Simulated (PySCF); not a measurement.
Molecule: `CCNC(C)=O`, C₄H₉NO.

Geometry (Å), atoms numbered from 1 in this order:
```xyz
15

C     2.1278   -0.2755    0.5371
C     1.2487    0.4843   -0.4440
N    -0.0837   -0.0580   -0.5603
C    -1.1436    0.4819    0.1050
C    -2.4452   -0.2751   -0.0393
O    -1.0503    1.4875    0.7812
H     1.6752   -0.2719    1.5400
H     2.2694   -1.3237    0.2285
H     3.1225    0.1901    0.6107
H     1.1230    1.5241   -0.1095
H     1.7150    0.5104   -1.4431
H    -0.2144   -0.9292   -1.0562
H    -2.5916   -0.9067    0.8508
H    -3.2691    0.4491   -0.0682
H    -2.4837   -0.9147   -0.9327
```

Geometry PBE0-D3(BJ)/def2-SVP throughout; GIAO in PySCF 2.14, gas phase, one conformer, non-relativistic; equivalent atoms averaged; basis pcSseg-1.

Q: How do the absolute shieldings σ depend on the functional? (a selection of nuclei; ppm; last column core-seconds on shared hosts with different chips, so compare them loosely)

A: 
| functional | kind | C4 | C2 | C5 | C1 | N3 | H12 | H10/H11 | H13/H14/H15 | H7/H8/H9 | core-s |
| --- | --- | --- | --- | --- | --- | --- | --- | --- | --- | --- | --- |
| HF | Hartree–Fock | 14.4 | 160.0 | 167.1 | 172.0 | 146.0 | 27.63 | 28.55 | 29.86 | 30.62 | 5.6 |
| LDA | LDA | 13.1 | 146.2 | 157.5 | 164.2 | 113.9 | 26.19 | 27.51 | 29.09 | 29.91 | 16 |
| PBE | GGA | 17.6 | 144.7 | 156.8 | 162.1 | 117.4 | 26.68 | 27.90 | 29.48 | 30.25 | 20 |
| BLYP | GGA | 11.2 | 138.9 | 151.7 | 156.6 | 112.4 | 26.89 | 28.05 | 29.65 | 30.39 | 20 |
| BP86 | GGA | 16.9 | 144.3 | 156.2 | 161.7 | 117.2 | 26.78 | 27.97 | 29.54 | 30.31 | 20 |
| OPBE | GGA | 29.6 | 150.5 | 162.5 | 167.6 | 126.7 | 26.67 | 27.93 | 29.50 | 30.27 | 21 |
| PBE0 | global hybrid | 16.6 | 150.3 | 160.6 | 166.4 | 125.4 | 26.88 | 28.03 | 29.53 | 30.29 | 21 |

Q: Which nucleus among those listed moves most, in ppm?

A: N3 (amide-type nitrogen): from 112.4 ppm with BLYP to 146.0 ppm with HF. The smallest spread is 0.71 ppm, at H7/H8/H9. Proton shifts span only some 12 ppm, so a few tenths of a ppm matter as much there as several ppm in carbon.
